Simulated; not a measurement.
Born–Oppenheimer molecular dynamics of C2O2 (4 atoms, charge 0, multiplicity 1). It goes on from the last frame of an earlier run, with new velocities.

Method: RKS LDA/6-31G* in the program.

```
ensemble                      : NVE (velocity Verlet)
time step                     : 2 fs
steps asked                   : 166
starting velocities drawn for : 400 K
seed                          : 894626
```

First frame:

```xyz
4
Properties=species:S:1:pos:R:3
O 0.681 1.012 1.830
C 0.552 -0.110 2.025
C -0.095 -0.067 -1.437
O 0.577 -0.962 -1.764
```

(1) What does the run give?

(2) What happens to the structure?

(3) How do temperature and energy run in time?

## Answers

(1) All steps were run.

| Item | Value |
| --- | --- |
| steps done | 166 |
| time covered | 332 fs |
| mean temperature over the second half | 283 K |
| spread of the potential energy over the second half | 5.5 meV per atom |
| mean potential energy of the second half above the start | 7.5 meV per atom |

The conserved energy stayed within 1.4 meV per atom of its start (net change 0.99 meV per atom), so the integration is sound. A run of 0.33 ps of so small a system gives no equilibrium averages.

(2) The same pairs are bonded in the first frame and the last. Pairs count as bonded within 1.25 times the sum of covalent radii (0.12 Å more for H–H). This is one draw of velocities; another would differ in detail.

(3) 
| time (fs) | T (K) | potential energy less start (eV) | conserved less start (meV/atom) |
| --- | --- | --- | --- |
| 0.0 | 400 | 0.000 | 0.00 |
| 16.0 | 400 | 0.003 | 0.73 |
| 32.0 | 480 | -0.017 | 0.99 |
| 48.0 | 562 | -0.039 | 0.69 |
| 64.0 | 362 | 0.010 | 0.00 |
| 80.0 | 267 | 0.031 | -0.88 |
| 96.0 | 638 | -0.067 | -1.42 |
| 112.0 | 700 | -0.082 | -1.01 |
| 128.0 | 519 | -0.030 | 0.15 |
| 144.0 | 352 | 0.017 | 1.19 |
| 160.0 | 287 | 0.034 | 1.13 |
| 176.0 | 311 | 0.023 | 0.04 |
| 192.0 | 366 | 0.004 | -1.09 |
| 208.0 | 386 | -0.002 | -1.39 |
| 224.0 | 346 | 0.010 | -0.85 |
| 240.0 | 268 | 0.034 | 0.04 |
| 256.0 | 196 | 0.056 | 0.77 |
| 272.0 | 171 | 0.063 | 1.00 |
| 288.0 | 206 | 0.053 | 0.65 |
| 304.0 | 280 | 0.030 | -0.14 |
| 320.0 | 350 | 0.009 | -1.00 |

Run time: 2.9 min on 1 CPU thread of a shared host.
